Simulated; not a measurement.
Rock-salt NaBr, treated with PBEsol-D3(BJ) (PAW).

Input:

Input:
```yaml
crystal:
  lattice:
    - [0.0, 2.8631127768, 2.8631127768]
    - [2.8631127768, 0.0, 2.8631127768]
    - [2.8631127768, 2.8631127768, 0.0]
  atoms:
    - { symbol: Na, position: [0.0, 0.0, 0.0] }
    - { symbol: Br, position: [0.5, 0.5, 0.5] }
basis:
  ecutwfc: 520
  ecutrho_ratio: 4
  xc_grid: 2
kpoints:
  mp_grid: { grid: [10, 10, 10] }
hamiltonian:
  xc: pbesol
  dispersion: d3bj
  pseudopotentials: { kind: paw }
scf:
  occupations: { method: fermi_dirac, width: 0.01 }
  convergence: { dr2_threshold: 0.0000000002 }
output:
  forces: true
  stress: true
  eigenvalues: true
```

Q: How many irreducible k-points, plane waves at Γ does the program set up, and what pressure does the run end with?

A: 47 irreducible k-points, 1243 plane waves at Γ; P = 1.16 GPa, so the cell is compressed on average and its volume would grow at this level.

The run printed, among other lines:

```
Crystal: 2 atoms, lattice volume = 46.940 Å³
Basis set: ecut = 520 eV, 1243 PW (Γ), exchange–correlation on 64×64×64 points (8 copies of the dense FFT grid, shifted against one another)
Bands: 12, of which v1, the nominal top of the filled ones, is band 8 counted from 1 (7 counted from 0)
Symmetry: 48 space group operations
Space group: Fm-3m (ITA 225), of the structure as read, at distance tolerance 3.6e-5 Å
k-points: 47 of 1000
Functional: x = pbesol(κ = 0.804, μ = 0.12345679012345678), c = pbesol(β = 0.046)
SCF iter   1: F=—  HF=-4215.914592 eV  |F-HF|=—  |Δ(HF+E_count)|=         —  Δρ=2.22e-3  dr2=1.12e-3
SCF iter   2: F=—  HF=-4215.913824 eV  |F-HF|=—  |Δ(HF+E_count)|=   7.68e-4  Δρ=1.30e-3  dr2=1.38e-3
  ...
SCF iter   7: F=—  HF=-4215.913509 eV  |F-HF|=—  |Δ(HF+E_count)|=   3.41e-9  Δρ=7.62e-7  dr2=4.19e-10
SCF iter   8: F=-4215.913509 eV  HF=-4215.913509 eV  |F-HF|=4.55e-12  |Δ(HF+E_count)|=  1.77e-10  Δρ=1.13e-7  dr2=1.07e-11
SCF 1 converged in 8 iterations: F = -4215.913509 eV  dr2 = 1.07e-11
SCF converged after 8 iterations
Free energy (F): -4215.913509 eV
Internal energy: -4215.913509 eV  (E = F + TS)
E sigma→0 (E₀):  -4215.913509 eV
Fermi energy:    4.616115 eV
--- Forces (eV/Å), atoms counted from 1 ---
  atom   1  Na    -0.00000000     0.00000000    -0.00000000
  atom   2  Br     0.00000000    -0.00000000    -0.00000000
--- Stress (GPa, compression-positive) ---
        1.161696       0.000000       0.000000
        0.000000       1.161696       0.000000
        0.000000      -0.000000       1.161696
  P = ⅓ Tr σ = 1.1617 GPa (11.617 kbar)
```

The cell is one volume of an energy–volume scan, off the minimum.

The PAW data were made under PBE.
